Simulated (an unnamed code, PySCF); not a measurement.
Donors bound to Ga(Cl)3. All species are isolated molecules in the gas phase. One relaxed conformer stands for each flexible species; it need not be the lowest. Strings in code marks are SMILES. Quantity: electronic binding energy of the ligand (relaxed singlet parts, no counterpoise or zero-point term). Level 1: PBE-D3(BJ)/def2-TZVP // PBE-D3(BJ)/def2-SVP (PySCF). Level 2: frozen-core CCSD(T)/cc-pVTZ // PBE-D3(BJ)/def2-SVP (unnamed code).

```json
[
 {"case": "CH3CN: [Ga(Cl)3(CH3CN)]", "level 1 (kcal/mol)": "20.5", "level 2 (kcal/mol)": "24.1"},
 {"case": "H2O: [Ga(Cl)3(H2O)]", "level 1 (kcal/mol)": "20.9", "level 2 (kcal/mol)": "23.4"},
 {"case": "CH3OH: [Ga(Cl)3(CH3OH)]", "level 1 (kcal/mol)": "23.0", "level 2 (kcal/mol)": "withheld"},
 {"case": "O(CH3)2: [Ga(Cl)3(O(CH3)2)]", "level 1 (kcal/mol)": "23.7", "level 2 (kcal/mol)": "29.2"},
 {"case": "NH3: [Ga(Cl)3(NH3)]", "level 1 (kcal/mol)": "32.4", "level 2 (kcal/mol)": "35.9"}
]
```

Task: Fit level 2 = a + b·x to the 4 complete rows by least squares, with x = level 1 in kcal/mol. Give a, b and the rms residual, and predict the withheld value.

Result: Means of the 4 rows: x̄ = 24.375, ȳ = 28.15 kcal/mol. Σ(x − x̄)² = 91.947 and Σ(x − x̄)(y − ȳ) = 93.685, so b = 1.019 and a = ȳ − b·x̄ = 3.31 kcal/mol. The rms residual is 1.08 kcal/mol. At x = 23 the line gives 26.7 kcal/mol. The run for CH3OH: [Ga(Cl)3(CH3OH)] gave 27.1 kcal/mol, so the line is off by 0.4 kcal/mol, within twice the rms residual.

Codes: unnamed code, PySCF.
